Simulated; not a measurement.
The input, for the program:

```yaml
crystal:
  periodic: [false, false, false]
  atoms:
    - {symbol: Be, position_ang: [0.000000, 0.000000, 0.000000]}
    - {symbol: Mg, position_ang: [0.000000, 0.000000, 2.422000]}
basis:
  gaussian: {orbitals: "6-31G*"}
total_charge: -1
correlation: {method: sc_nevpt2, electrons: outside_noble_gas, active_space: {window: {electrons: 3, orbitals: 3}}}
scf: {lower_state_search: full}
magnetization: {spin_polarized: true, initial_magnetization: 1}
```

```sh
$ dft run in.yaml --threads 1 --pin off --events-out ev --progress --plain --max-ram 2393MiB
```

(1) One thing in this input was set wrong on purpose, beside settings that are merely unusual. What is the gravest fault, and what does the program do?

Results:

(1) Active space on unrestricted orbitals. How the run ends: refused.
```
Error: invalid value for `correlation.active_space`: it starts from restricted Hartree–Fock orbitals; set hamiltonian.xc: hf without magnetization.spin_polarized
```

Timing: the run behind this (2 atoms in its input) lasted 0.03 s of wall time on one thread of Arm Neoverse V1. The host was shared, so the time is rough. The program was a development build.
